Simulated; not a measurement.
**BN (singlet): from Hartree-Fock to the top rungs at distance B1–N2 = 3.407 Å, 6-31G**

One table from this session's results is given with a row withheld; the runs are named, their logs left out.

Method: 6-31G, core rule «outside noble gas», up to 2 orbitals frozen; program: unnamed code, Gaussian basis.

Plan: UHF; CCSD(T) on RHF; CCSD(T) on UHF; BCCD(T) on RHF; CISD; CCSDT(Q) on RHF; CCSDT(Q) on UHF; CISDTQ; CCSDTQ on RHF; CCSDTQ on UHF; CASSCF and MRCISD+Q, 2 electrons in 2 orbitals; CASSCF and NEVPT2, 2 electrons in 2 orbitals; CASSCF and MRCISD+Q, 8 electrons in 8 orbitals; CASSCF and NEVPT2, 8 electrons in 8 orbitals; Full CI.

23 further runs of the same task are left out: 2 for a known fault of the program, 16 that didn't finish, 5 set aside as unsound or not needed.

## The system

The geometry derives from a PBE0/def2-TZVP stationary point (not a proven minimum). One bond is set to the value named and the two fragments are kept rigid.

2 atoms, charge 0, spin multiplicity 1.

Atoms are counted from 1 here; the program's logs count them from 0.

No contacts short enough for the rule that draws bonds.

As a file:

```xyz
2

B     0.0000    0.0000    0.0000
N     0.0000    0.0000    3.4070
```

The first run:

Contents of in.yaml:

```yaml
crystal:
  periodic: [false, false, false]
  atoms:
    - {symbol: B, position_ang: [0.000000, 0.000000, 0.000000]}
    - {symbol: N, position_ang: [0.000000, 0.000000, 3.407000]}
basis:
  gaussian: {orbitals: 6-31G}
magnetization: {spin_polarized: true, initial_magnetization: 0}
hamiltonian: {xc: hf}
output: {orbitals: {seedname: orbitals}}
```

On the command line:

```
> dft run in.yaml --threads 1 --pin off --events-out ev --progress --plain --max-ram 2393MiB
```

Steps of the session up to this table: UHF; CCSD(T) on RHF; CCSD(T) on UHF; BCCD(T) on RHF; CISD; CCSDT(Q) on RHF; CCSDT(Q) on UHF; CISDTQ; CCSDTQ on RHF; CCSDTQ on UHF; CASSCF and MRCISD+Q, 2 electrons in 2 orbitals; CASSCF and NEVPT2, 2 electrons in 2 orbitals; CASSCF and MRCISD+Q, 8 electrons in 8 orbitals; CASSCF and NEVPT2, 8 electrons in 8 orbitals; Full CI.

One of the session's tables, all rows but one given; the rest of the session is left out.

| method | from FCI (kJ/mol) |
| --- | --- |
| RHF | +630.7 |
| RMP2 | ? |
| CISD | +143.8 |
| RCCSD | +49.4 |
| RCCSD(T) | -7.8 |
| BCCD(T) | +4.9 |
| RCCSDT | +4.5 |
| CISDTQ | +27.2 |
| RCCSDT(Q) | -0.4 |
| RCCSDTQ | +1.1 |
| FCI | 0 |

**Question.** Estimate the row for RMP2.

The run gave: from FCI (kJ/mol): +228.8. In the column «from FCI (kJ/mol)» it lies between CISD (+143.8) and RHF (+630.7).

Left out of the table: CASSCF pair, NEVPT2 pair, MRCISD pair, MRCISD+Q pair, CASSCF valence, NEVPT2 valence, MRCISD valence, MRCISD+Q valence (the active space lost an orbital or holds another state than full CI finds).

Caveats from the session: The report flags that the cluster equations may have other roots. Left out of the table: UHF, UMP2, UCCSD, UCCSD(T), UCCSDT, UCCSDT(Q), UCCSDTQ (another determinant or state than the rows shown). The program flags RCCSD(T), BCCD(T), RCCSDT(Q), RCCSDTQ as in doubt, so those rows may rest on another solution; read them beside their warnings. RCCSD(T), RCCSDT(Q) fall below full CI, which methods that aren't variational can do. Warnings in the runs' records: large orbital response.

Time and hardware: 15 timed runs behind this (inputs of 2 atoms) took 0.15 s to 3.2 min of wall time each (median 2.2 s), on one thread of Arm Neoverse V2. For example: BCCD(T)/6-31G, 0.99 s; CCSD(T)/6-31G (2 runs), 0.93 to 6.5 s each; CCSDT(Q)/6-31G (2 runs), 1.9 to 20 s each; CCSDTQ/6-31G (2 runs), 37 s to 3.2 min each. The times give a sense of scale, and aren't a controlled comparison. The hosts were shared with other jobs. The program was a development build.
